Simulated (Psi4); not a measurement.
**PBE0/aug-cc-pVDZ run of CH4S2 (methyl hydrodisulfide)**

Aim: the vertical singlet–triplet gap of CH4S2 (methyl hydrodisulfide) at PBE0/aug-cc-pVDZ, from 2 runs. 

The calculation is run with Psi4 1.11.

3 further runs of the same task are left out: 3 set aside as unsound or not needed.

### 1 The molecule

CH4S2 has 7 atoms, charge 0, and is taken as a singlet. SMILES: `CSS`. The coordinates come from a PBE0-D4/def2-TZVP relaxation. This is one conformer, not always the lowest.

Bond lengths: C1–S2 1.802 Å, S2–S3 2.037 Å, C1–H4 1.090 Å, C1–H5 1.089 Å, C1–H6 1.093 Å, S3–H7 1.349 Å. Angles: C1–S2–S3 103.0°, S2–C1–H4 111.1°, S2–C1–H5 110.8°, S2–C1–H6 106.0°, S2–S3–H7 99.3°, H4–C1–H5 110.4°, H4–C1–H6 109.2°, H5–C1–H6 109.3°.

### 2 Energy and forces at PBE0/aug-cc-pVDZ

ch4s2.inp

```
memory 1.6 GB

molecule {
  0 1
  C     -0.757700     0.531000    -0.254500
  S      0.410700     0.313400     1.100600
  S      1.938900    -0.712100     0.227800
  H     -1.170500    -0.425600    -0.574100
  H     -0.285300     1.039300    -1.094100
  H     -1.562500     1.156200     0.139800
  H      1.487600    -1.970200     0.408600
  units angstrom
  symmetry c1
  no_reorient
  no_com
}

set basis aug-cc-pVDZ
set reference rks
set puream true
set e_convergence 1e-09
set d_convergence 1e-08
set scf_type pk
set dft_radial_points 99
set dft_spherical_points 590

e, wfn = gradient("pbe0", return_wfn=True)
oeprop(wfn, "LOWDIN_CHARGES", "DIPOLE", "QUADRUPOLE")
print_variables()
```

The run is started by

```sh
$ psi4 ch4s2.inp ch4s2.out -n 1
```

ch4s2.out:

```text
Psi4 1.11 release

gradient() will perform analytic gradient computation.

   => Loading Basis Set <=

    Name: AUG-CC-PVDZ
    Role: ORBITAL
    Keyword: BASIS

         ---------------------------------------------------------
                                   SCF
                              RKS Reference
                        1 Threads,   1525 MiB Core
         ---------------------------------------------------------

  ==> Geometry <==

    Molecular point group: c1
    Full point group: C1

    Geometry (in Angstrom), charge = 0, multiplicity = 1:

       Center              X                  Y                   Z               Mass
    ------------   -----------------  -----------------  -----------------  -----------------
         C           -0.757700000000     0.531000000000    -0.254500000000    12.000000000000
         S            0.410700000000     0.313400000000     1.100600000000    31.972071174400
         S            1.938900000000    -0.712100000000     0.227800000000    31.972071174400
         H           -1.170500000000    -0.425600000000    -0.574100000000     1.007825032230
         H           -0.285300000000     1.039300000000    -1.094100000000     1.007825032230
         H           -1.562500000000     1.156200000000     0.139800000000     1.007825032230
         H            1.487600000000    -1.970200000000     0.408600000000     1.007825032230

  Running in c1 symmetry.

  Rotational constants: A =      0.36586  B =      0.09978  C =      0.08162 [cm^-1]
  Rotational constants: A =  10968.21241  B =   2991.21254  C =   2446.83343 [MHz]
  Nuclear repulsion =  150.145612430684537

  Charge       = 0
  Multiplicity = 1
  Electrons    = 42
  Nalpha       = 21
  Nbeta        = 21

  ==> Algorithm <==

  SCF Algorithm Type is PK.
  DIIS enabled.
  MOM disabled.
  Fractional occupation disabled.
  Guess Type is SAD.
  Energy threshold   = 1.00e-09
  Density threshold  = 1.00e-08
  Integral threshold = 1.00e-12

  ==> Primary Basis <==

  Basis Set: AUG-CC-PVDZ
    Blend: AUG-CC-PVDZ
    Number of shells: 51
    Number of basis functions: 113
    Number of Cartesian functions: 119
    Spherical Harmonics?: true
    Max angular momentum: 2

  ==> DFT Potential <==

   => LibXC <=

    Version 7.1.2

   => Composite Functional: PBE0 <=

    PBE0 Hyb-GGA Exchange-Correlation Functional

    Deriv               =              1
    GGA                 =           TRUE
    Meta                =          FALSE

    Exchange Hybrid     =           TRUE
    MP2 Hybrid          =          FALSE

   => Exchange Functionals <=

    0.7500   Perdew, Burke & Ernzerhof

   => Exact (HF) Exchange <=

    0.2500               HF

   => Correlation Functionals <=

    1.0000   Perdew, Burke & Ernzerhof

   => LibXC Density Thresholds  <==

    XC_HYB_GGA_XC_PBEH:  1.00E-15

   => Molecular Quadrature <=

    Radial Scheme          =       TREUTLER
    Pruning Scheme         =           NONE
    Nuclear Scheme         =       TREUTLER

    Blocking Scheme        =         OCTREE
    BS radius alpha        =              1
    Pruning alpha          =              1
    Radial Points          =             99
    Spherical Points       =            590
    Total Points           =         392866
    Total Blocks           =           2862
    Max Points             =            256
    Max Functions          =            113
    Weights Tolerance      =       1.00E-15

  ==> Integral Setup <==

  Using in-core PK algorithm.
   Calculation information:
      Number of atoms:                   7
      Number of AO shells:              51
      Number of primitives:            159
      Number of atomic orbitals:       119
      Number of basis functions:       113

      Integral cutoff                 1.00e-12
      Number of threads:                 1

  Performing in-core PK
  Using 41492922 doubles for integral storage.
  We computed 878370 shell quartets total.
  Whereas there are 879801 unique shell quartets.

  ==> DiskJK: Disk-Based J/K Matrices <==

    J tasked:                  Yes
    K tasked:                  Yes
    wK tasked:                  No
    Memory [MiB]:             1029
    Schwarz Cutoff:          1E-12

  Cached 9.1% of DFT collocation blocks in 0.109 [GiB].

  Minimum eigenvalue in the overlap matrix is 5.6058872612E-04.
  Reciprocal condition number of the overlap matrix is 5.8551723720E-05.
    Using symmetric orthogonalization.

  ==> Pre-Iterations <==

  SCF Guess: Superposition of Atomic Densities via on-the-fly atomic UHF (no occupation information).

   -------------------------
    Irrep   Nso     Nmo
   -------------------------
     A        113     113
   -------------------------
    Total     113     113
   -------------------------

  ==> Iterations <==

                        Total Energy        Delta E     RMS |[F,P]|

   @RKS iter SAD:  -836.29217838919203   -8.36292e+02   0.00000e+00
   @RKS iter   1:  -836.37003816937442   -7.78598e-02   5.54173e-03 ADIIS/DIIS
   @RKS iter   2:  -836.28847248244608    8.15657e-02   6.13676e-03 ADIIS/DIIS
   @RKS iter   3:  -836.57564924467658   -2.87177e-01   6.68336e-04 ADIIS/DIIS
   @RKS iter   4:  -836.57887423116608   -3.22499e-03   2.41957e-04 ADIIS/DIIS
   @RKS iter   5:  -836.57933393400162   -4.59703e-04   7.71829e-05 DIIS
   @RKS iter   6:  -836.57938163808149   -4.77041e-05   1.43474e-05 DIIS
   @RKS iter   7:  -836.57938333451580   -1.69643e-06   4.10505e-06 DIIS
   @RKS iter   8:  -836.57938346655010   -1.32034e-07   1.16109e-06 DIIS
   @RKS iter   9:  -836.57938347824199   -1.16919e-08   1.62006e-07 DIIS
   @RKS iter  10:  -836.57938347848221   -2.40220e-10   4.59495e-08 DIIS
   @RKS iter  11:  -836.57938347850188   -1.96678e-11   9.85355e-09 DIIS
  Energy and wave function converged.

  ==> Post-Iterations <==

   Electrons on quadrature grid:
      Ntotal   =   41.9999990747 ; deviation = -9.253e-07

    Orbital Energies [Eh]
    ---------------------

    Doubly Occupied:

       1A    -89.066661     2A    -89.066242     3A    -10.265052
       4A     -8.033405     5A     -8.031983     6A     -5.971073
       7A     -5.970222     8A     -5.966931     9A     -5.965467
      10A     -5.960320    11A     -5.958353    12A     -0.848797
      13A     -0.752685    14A     -0.634672    15A     -0.471805
      16A     -0.453877    17A     -0.433813    18A     -0.397723
      19A     -0.351191    20A     -0.272162    21A     -0.255954

    Virtual:

      22A     -0.026182    23A     -0.009192    24A      0.008047
      25A      0.028553    26A      0.031093    27A      0.044046
      28A      0.060788    29A      0.071390    30A      0.077635
      31A      0.081991    32A      0.091774    33A      0.102749
      34A      0.108991    35A      0.122497    36A      0.124503
      37A      0.130847    38A      0.143094    39A      0.149143
      40A      0.157785    41A      0.175623    42A      0.195678
      43A      0.209500    44A      0.229737    45A      0.248199
      46A      0.279535    47A      0.296176    48A      0.307913
      49A      0.343050    50A      0.346162    51A      0.350765
      52A      0.363845    53A      0.383267    54A      0.401349
      55A      0.403693    56A      0.421673    57A      0.429443
      58A      0.449986    59A      0.459282    60A      0.463271
      61A      0.485432    62A      0.497278    63A      0.513760
      64A      0.522484    65A      0.540065    66A      0.568259
      67A      0.572140    68A      0.585334    69A      0.627161
      70A      0.658492    71A      0.725936    72A      0.728537
      73A      0.768764    74A      0.784020    75A      0.800900
      76A      0.839129    77A      0.876914    78A      0.883647
      79A      0.889900    80A      0.923824    81A      0.947810
      82A      0.969850    83A      0.992685    84A      1.018732
      85A      1.035878    86A      1.042374    87A      1.074470
      88A      1.077712    89A      1.125005    90A      1.168729
      91A      1.197599    92A      1.215222    93A      1.265071
      94A      1.341015    95A      1.532744    96A      1.555036
      97A      1.573910    98A      1.618003    99A      1.648197
     100A      1.762688   101A      1.798725   102A      1.827929
     103A      1.871191   104A      1.935895   105A      1.936720
     106A      1.960191   107A      2.101580   108A      2.190788
     109A      2.242412   110A      2.253284   111A      2.523540
     112A      2.609285   113A      2.648056

    Final Occupation by Irrep:
              A
    DOCC [    21 ]
    NA   [    21 ]
    NB   [    21 ]

  @RKS Final Energy:  -836.57938347850188

   => Energetics <=

    Nuclear Repulsion Energy =            150.1456124306845368
    One-Electron Energy =               -1452.1763606745191737
    Two-Electron Energy =                 509.2599509040850876
    DFT Exchange-Correlation Energy =     -43.8085861387523110
    Empirical Dispersion Energy =           0.0000000000000000
    VV10 Nonlocal Energy =                  0.0000000000000000
    Total Energy =                       -836.5793834785018817

Computation Completed

Properties will be evaluated at   0.000000,   0.000000,   0.000000 [a0]

Properties computed using the SCF density matrix

 Multipole Moments:

 ------------------------------------------------------------------------------------
     Multipole            Electronic (a.u.)      Nuclear  (a.u.)        Total (a.u.)
 ------------------------------------------------------------------------------------

 L = 1.  Multiply by 2.5417464519 to convert [e a0] to [Debye]
 Dipole X            :        -60.1340158           59.5579314           -0.5760844
 Dipole Y            :          6.2243026           -6.4127856           -0.1884830
 Dipole Z            :        -35.5531030           35.1632679           -0.3898352
 Magnitude           :                                                    0.7206737

 ------------------------------------------------------------------------------------

	total time  =         22 seconds =       0.37 minutes

         ------------------------------------------------------------
                                   SCF GRAD
         ------------------------------------------------------------

  ==> Geometry <==

    Molecular point group: c1
    Full point group: C1

    Geometry (in Angstrom), charge = 0, multiplicity = 1:

       Center              X                  Y                   Z               Mass
    ------------   -----------------  -----------------  -----------------  -----------------
         C           -0.757700000000     0.531000000000    -0.254500000000    12.000000000000
         S            0.410700000000     0.313400000000     1.100600000000    31.972071174400
         S            1.938900000000    -0.712100000000     0.227800000000    31.972071174400
         H           -1.170500000000    -0.425600000000    -0.574100000000     1.007825032230
         H           -0.285300000000     1.039300000000    -1.094100000000     1.007825032230
         H           -1.562500000000     1.156200000000     0.139800000000     1.007825032230
         H            1.487600000000    -1.970200000000     0.408600000000     1.007825032230

  Nuclear repulsion =  150.145612430684537

  ==> Basis Set <==

  Basis Set: AUG-CC-PVDZ
    Blend: AUG-CC-PVDZ
    Number of shells: 51
    Number of basis functions: 113
    Number of Cartesian functions: 119
    Spherical Harmonics?: true
    Max angular momentum: 2

  ==> DirectJKGrad: Integral-Direct SCF Gradients <==

    Gradient:                    1
    J tasked:                  Yes
    K tasked:                  Yes
    wK tasked:                  No
    Integrals threads:           1
    Schwarz Cutoff:          1E-12

  ==> DFT Potential <==

   => LibXC <=

    Version 7.1.2

   => Composite Functional: PBE0 <=

    PBE0 Hyb-GGA Exchange-Correlation Functional

    Deriv               =              1
    GGA                 =           TRUE
    Meta                =          FALSE

    Exchange Hybrid     =           TRUE
    MP2 Hybrid          =          FALSE

   => Exchange Functionals <=

    0.7500   Perdew, Burke & Ernzerhof

   => Exact (HF) Exchange <=

    0.2500               HF

   => Correlation Functionals <=

    1.0000   Perdew, Burke & Ernzerhof

   => LibXC Density Thresholds  <==

    XC_HYB_GGA_XC_PBEH:  1.00E-15

   => Molecular Quadrature <=

    Radial Scheme          =       TREUTLER
    Pruning Scheme         =           NONE
    Nuclear Scheme         =       TREUTLER

    Blocking Scheme        =         OCTREE
    BS radius alpha        =              1
    Pruning alpha          =              1
    Radial Points          =             99
    Spherical Points       =            590
    Total Points           =         392866
    Total Blocks           =           2862
    Max Points             =            256
    Max Functions          =            113
    Weights Tolerance      =       1.00E-15

  -Total Gradient:
     Atom            X                  Y                   Z
    ------   -----------------  -----------------  -----------------
       1        0.000857201560     0.000234344068     0.001660401616
       2        0.005745095234    -0.005665897433    -0.010347117584
       3       -0.011900727614     0.000360590808     0.006602955128
       4        0.001832545865     0.003847130124     0.001221635429
       5       -0.001904878543    -0.002294237783     0.003417466332
       6        0.003126540767    -0.002486998825    -0.001537066624
       7        0.002241710494     0.006006427132    -0.001017405336

	total time  =         17 seconds =       0.28 minutes

Properties will be evaluated at   0.000000,   0.000000,   0.000000 [a0]
OEProp: No title given, name of density matrix used for the following properties is 'SCF density'

 Multipole Moments:

 ------------------------------------------------------------------------------------
     Multipole            Electronic (a.u.)      Nuclear  (a.u.)        Total (a.u.)
 ------------------------------------------------------------------------------------

 L = 1.  Multiply by 2.5417464519 to convert [e a0] to [Debye]
 Dipole X            :        -60.1340158           59.5579314           -0.5760844
 Dipole Y            :          6.2243026           -6.4127856           -0.1884830
 Dipole Z            :        -35.5531030           35.1632679           -0.3898352
 Magnitude           :                                                    0.7206737

 L = 2.  Multiply by 1.3450342976 to convert [e a0^2] to [Debye ang]
 Quadrupole XX       :       -284.4484992          258.5401130          -25.9083861
 Quadrupole XY       :         94.8697859          -96.3525024           -1.4827165
 Quadrupole XZ       :        -60.6189351           60.0999497           -0.5189854
 Quadrupole YY       :        -87.0104490           63.7664615          -23.2439876
 Quadrupole YZ       :         -2.4562925            2.0583669           -0.3979256
 Quadrupole ZZ       :       -106.5638770           79.6817992          -26.8820778
 Traceless XX        :       -125.1075574          124.5439885           -0.5635690
 Traceless YY        :         72.3304927          -70.2296631            2.1008296
 Traceless ZZ        :         52.7770648          -54.3143254           -1.5372606

 ------------------------------------------------------------------------------------
  Lowdin Charges: (a.u.)
   Center  Symbol    Alpha    Beta     Spin     Total
       1     C     3.11380  3.11380  0.00000 -0.22760
       2     S     7.80590  7.80590  0.00000  0.38819
       3     S     7.83742  7.83742  0.00000  0.32516
       4     H     0.53548  0.53548  0.00000 -0.07096
       5     H     0.53575  0.53575  0.00000 -0.07150
       6     H     0.53425  0.53425  0.00000 -0.06851
       7     H     0.63740  0.63740  0.00000 -0.27479

  Total alpha = 21.00000, Total beta = 21.00000, Total charge =  0.00000

  Variable Map:
  ----------------------------------------------------------------------------
  "CURRENT ENERGY"              =>    -836.579383478502
  "CURRENT REFERENCE ENERGY"    =>    -836.579383478502
  "DD SOLVATION ENERGY"         =>       0.000000000000
  "DFT FUNCTIONAL TOTAL ENERGY" =>    -836.579383478502
  "DFT TOTAL ENERGY"            =>    -836.579383478502
  "DFT VV10 ENERGY"             =>       0.000000000000
  "DFT XC ENERGY"               =>     -43.808586138752
  "GRID ELECTRONS ALPHA"        =>      20.999999537373
  "GRID ELECTRONS BETA"         =>      20.999999537373
  "GRID ELECTRONS TOTAL"        =>      41.999999074746
  "NUCLEAR REPULSION ENERGY"    =>     150.145612430685
  "ONE-ELECTRON ENERGY"         =>   -1452.176360674519
  "PCM POLARIZATION ENERGY"     =>       0.000000000000
  "PE ENERGY"                   =>       0.000000000000
  "SCF ITERATION ENERGY"        =>    -836.579383478502
  "SCF ITERATIONS"              =>      11.000000000000
  "SCF TOTAL ENERGY"            =>    -836.579383478502
  "TWO-ELECTRON ENERGY"         =>     509.259950904085
  "XC GRID RADIAL POINTS"       =>      99.000000000000
  "XC GRID SPHERICAL POINTS"    =>     590.000000000000
  "XC GRID TOTAL POINTS"        =>  392866.000000000000

  Array Variable Map:
  ----------------------------------------------------------------------------
  "CURRENT DIPOLE"              =>      -0.576084408928 ... -0.389835179743 1 by 3
  "CURRENT GRADIENT"            =>       0.000857201560 ... -0.001017405336 7 by 3
  "DFT TOTAL GRADIENT"          =>       0.000857201560 ... -0.001017405336 7 by 3
  "DIPOLE"                      =>      -0.576084408928 ... -0.389835179743 1 by 3
  "QUADRUPOLE"                  =>     -25.908386135499 ... -26.882077781659 1 by 6
  "SCF DIPOLE"                  =>      -0.576084408928 ... -0.389835179743 1 by 3
  "SCF TOTAL ENERGIES"          =>    -836.292178389192 ... -836.579383478502 1 by 12
  "SCF TOTAL GRADIENT"          =>       0.000857201560 ... -0.001017405336 7 by 3

    Psi4 run time: 0:00:38.67
```

Run time: 40 s. Hardware: 1 thread of Intel Xeon 6975P-C (Granite Rapids), shared host; peak memory 0.73 GiB.

(Continued in part 2 of 2.)
